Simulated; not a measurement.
Two structures of C$_{4}$H$_{10}$FO (charge -1), closed shell, reached by relaxing down either side of one saddle point (PBE0-D4/def2-TZVPD). Energies are electronic, without zero-point energy. Basis: def2-TZVPPD and def2-QZVPPD; cores frozen in the correlated methods. Extrapolation: Hartree–Fock as exp(−7.88 √X), correlation as X^−2.97. First:

```
atom    x (Å)    y (Å)    z (Å)
  F1  -1.5287  -0.0604   2.5691
  C2  -0.4815   0.0794   1.6150
  C3  -0.7820   1.2237   0.6902
  C4  -0.2807  -1.2108   0.8749
  O5   1.6116   0.2417  -1.0173
  C6   1.1823  -0.0500  -2.2522
  H7   0.4103   0.3078   2.2094
  H8  -0.8679   2.1682   1.2354
  H9  -1.7171   1.0386   0.1519
 H10   0.0502   1.2543  -0.0360
 H11  -0.0180  -2.0255   1.5560
 H12  -1.1913  -1.4822   0.3315
 H13   0.5336  -1.0169   0.1492
 H14   0.4221  -0.8865  -2.3093
 H15   0.6734   0.7980  -2.7961
 H16   1.9840  -0.3793  -2.9718
```

Second:

F1  (-2.164, -0.097, 2.548)
C2  (0.376, 0.140, 0.546)
C3  (-0.698, 1.182, 0.323)
C4  (-0.233, -1.243, 0.623)
O5  (1.488, 0.239, -0.373)
C6  (1.179, 0.014, -1.711)
H7  (0.848, 0.350, 1.510)
H8  (-0.279, 2.193, 0.328)
H9  (-1.421, 1.038, 1.148)
H10  (-1.226, 1.025, -0.625)
H11  (0.526, -2.001, 0.847)
H12  (-0.995, -1.184, 1.423)
H13  (-0.739, -1.517, -0.311)
H14  (0.783, -0.996, -1.890)
H15  (0.449, 0.736, -2.104)
H16  (2.107, 0.122, -2.280)
(Å)

Which bonds change from the first to the second?

[C₃H₇F ([CH3][CH]([CH3])[F]) + CH₃O ([CH3][O])]⁻ → [C₄H₁₀O ([CH3][O][CH]([CH3])[CH3]) + F]⁻; bonds formed: C2–O5; bonds broken: F1–C2.

Give the saddle point's structure and its height above each. (Judge from chemistry; the value comes from the calculation.)

By the calculation: 20.02 kcal/mol above the first and 34.04 kcal/mol above the second (CCSD(T) at an estimated basis limit (MP2 extrapolated from triple and quadruple zeta, plus CCSD(T) − MP2 in triple zeta)).
F1  (-1.013, 0.104, 2.576)
C2  (-0.041, 0.085, 0.966)
C3  (-0.871, 1.133, 0.299)
C4  (-0.340, -1.354, 0.707)
O5  (1.470, 0.195, -0.373)
C6  (1.194, 0.131, -1.693)
H7  (0.785, 0.366, 1.586)
H8  (-0.384, 2.108, 0.362)
H9  (-1.843, 1.186, 0.794)
H10  (-1.020, 0.895, -0.758)
H11  (0.293, -1.993, 1.323)
H12  (-1.382, -1.556, 0.965)
H13  (-0.172, -1.604, -0.344)
H14  (0.430, -0.643, -1.972)
H15  (0.807, 1.081, -2.140)
H16  (2.088, -0.134, -2.300)
(Å)

T1 diagnostic: at most 0.019.

Labels in which every atom is bracketed show which atoms are joined, not bond orders.

For scale, one of the runs: CCSD(T)/def2-TZVPPD, 398 basis functions, launched by `dft run in.yaml --threads 2 --pin off --events-out ev --progress --plain --max-ram 20480MiB --backend cuda --devices 0, --max-vram 18GiB`. Hardware: 2 CPU threads and a share of one NVIDIA H100, shared host. Wall time 18 s; peak host memory 0.92 GiB.
